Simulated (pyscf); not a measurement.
Elementary routes open to H₂N–SiH(F)–F (SMILES N[SiH](F)F) + H₂ (SMILES [H][H]) in the gas phase (singlet surface):
A. H₂N–SiH₂–F (SMILES N[SiH2]F) + HF (SMILES F) (F–Si, H–H broken; H–Si, F–H formed)
B. F–SiH₂–F (SMILES F[SiH2]F) + NH₃ (SMILES N) (N–Si, H–H broken; H–Si, H–N formed)

Single points on ωB97X-D3(BJ)/def2-SVP structures (PySCF, gas phase).

Rank the routes by free-energy barrier at 900 K, lowest first, for ωB97M-D3(BJ)/def2-TZVP energies (ideal gas, 1 atm, RRHO with modes under 100 cm⁻¹ raised to 100, one conformer, R ln 2 for chiral ones without a mode under 150 cm⁻¹).

B (77.9 kcal/mol), A (85.0 kcal/mol)

Route B is the fastest of these, ahead of the next by 7.1 kcal/mol. The most stable products are those of B (ΔG = +16.2 kcal/mol), so kinetics and thermodynamics agree. At 298 K B is still the fastest. A: On the product side the descent ends in a bound adduct (not fully relaxed), 8.3 kcal/mol under the separated species and 30.0 kcal/mol under the saddle at ωB97X-D3(BJ)/def2-TZVP. B: On the product side the descent ends in an adduct with a N–Si contact (not fully relaxed), 8.4 kcal/mol under the separated species and 41.9 kcal/mol under the saddle at ωB97X-D3(BJ)/def2-TZVP. Only these routes are compared; each barrier is that of the saddle found, and lower ones may exist.
